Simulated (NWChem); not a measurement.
# acetone (C₃H₆O); SMILES CC(C)=O

```xyz
10

C     -1.2916    -0.0007    -0.6155
C      0.0000     0.0000     0.1888
C      1.2916     0.0007    -0.6155
O      0.0000     0.0000     1.4087
H     -1.3359    -0.8891    -1.2799
H     -1.3398     0.8902    -1.2761
H     -2.1584    -0.0046     0.0698
H      2.1584     0.0046     0.0698
H      1.3398    -0.8902    -1.2761
H      1.3359     0.8891    -1.2799
```
Atoms are numbered in this order, from 1.

Results from NWChem. Pople sets run with spherical d functions. Geometry: optimised at PBE-D3(BJ)/def2-SVP. Vzz is the largest principal value of the second derivative of the potential at the nucleus (NWChem prints the opposite sign); η is the asymmetry. Non-relativistic.

| level | Vzz O4 (a.u.) | η O4 | relative time |
|---|---|---|---|
| PBE0/def2-TZVP | -1.979 | 0.47 | 7 |
| PBE0/6-31G* | -1.963 | 0.37 | 1 |
| PBE/def2-TZVP | -1.909 | 0.47 | 7 |
| PBE/6-31G* | -1.899 | 0.36 | 1 |

Times are rough ratios from one shared machine.
